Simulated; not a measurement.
System: C6H5 (charge 0, doublet). SMILES: c1ccc[c]c1
Geometry: optimised at B3LYP-D3(BJ)/def2-TZVP.

Wanted: atomisation energy, in kcal/mol. Terms: 6-311+G** with 5d; non-relativistic; no spin-orbit coupling; dispersion terms only where a functional's name holds one; UHF or UKS for open shells; atomisation electronic, to ground-state atoms. Ab initio and DFT rows: single points at B3LYP-D3(BJ) geometries.

```
species     coefficient  E at B3LYP/6-311+G**, Eh  E at PBE0/def2-TZVPD, Eh
----------  -----------  ---------------------------------  ---------------------------------
[c]1ccccc1           -1                         -231.62222                         -231.36121
C atom               +6                          -37.85727                          -37.80543
H atom               +5                           -0.50216                           -0.50104
```

 1 Eh = 627.5095 kcal/mol.

Problem. Compute it at each level from the table.

Solution. 
- B3LYP/6-311+G**: the sum of coefficient times E is 1.96780 Eh, or 1234.81 kcal/mol. Result: 1234.8 kcal/mol.
- PBE0/def2-TZVPD: the sum of coefficient times E is 2.02343 Eh, or 1269.72 kcal/mol. Result: 1269.7 kcal/mol.
